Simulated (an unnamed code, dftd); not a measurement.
Reaction: C2H6S (ethanethiol, SMILES SCC) → C2H5S (SMILES C[CH]S, doublet) + H (doublet) (the C-H bond breaks)
Each species at its own B3LYP-D3(BJ)/def2-TZVP minimum (unnamed code), one conformer.

Quantity: bond dissociation energy (enthalpy at 298 K, B3LYP-D3(BJ) rigid-rotor harmonic-oscillator terms), in kcal/mol. UHF or UKS for unpaired electrons; spin-orbit terms are left out. Correlated methods leave the cores frozen. Rows without X2C or -DK are non-relativistic. CBS(X,Y): correlation extrapolated as X^-3, Hartree-Fock from the larger set. A bracket is a step between two methods taken in the basis named. The functionals are non-relativistic, so their misses hold any scalar relativity. Double hybrids freeze cores in their MP2 part. 'core' is core correlation in cc-pwCVTZ (1s frozen past Ne), 'X2C' scalar relativity in cc-pVTZ-DK, both at CCSD(T). For partners of very few electrons the exact lower level stands in for a higher one.

| level | program | bond dissociation energy (kcal/mol) |
|---|---|---|
| HF/cc-pV(D+d)Z | unnamed code | 70.3 |
| PBE-D3(BJ)/def2-TZVPD | unnamed code + dftd3 | 87.9 |
| r2SCAN/def2-TZVPD | unnamed code | 87.2 |
| r2SCANh-D4/def2-TZVPD | unnamed code + dftd4 | 87.5 |
| r2SCANh/def2-TZVPD | unnamed code | 87.4 |
| wB97X-V/def2-TZVPD | unnamed code | [?] |
| B2GP-PLYP-D3(BJ)/def2-TZVPD | unnamed code + dftd3 | [?] |
| MP2/cc-pV(D+d)Z | unnamed code | 89.7 |
| CCSD/cc-pV(D+d)Z | unnamed code | 89.6 |
| CCSD/cc-pV(T+d)Z | unnamed code | 92.7 |
| CCSD/cc-pV(Q+d)Z | unnamed code | 93.1 |
| CCSDT(Q)/cc-pV(D+d)Z | unnamed code | 89.8 |
| CCSD(T)/CBS(cc-pV(T+d)Z,cc-pV(Q+d)Z) + [CCSDT(Q) - CCSD(T)]/cc-pV(D+d)Z + core + X2C | unnamed code | [?] |

Complete the blanks.


- wB97X-V/def2-TZVPD, bond dissociation energy (kcal/mol): 92.2
- B2GP-PLYP-D3(BJ)/def2-TZVPD, bond dissociation energy (kcal/mol): 91.1
- CCSD(T)/CBS(cc-pV(T+d)Z,cc-pV(Q+d)Z) + [CCSDT(Q) - CCSD(T)]/cc-pV(D+d)Z + core + X2C, bond dissociation energy (kcal/mol): 94.0
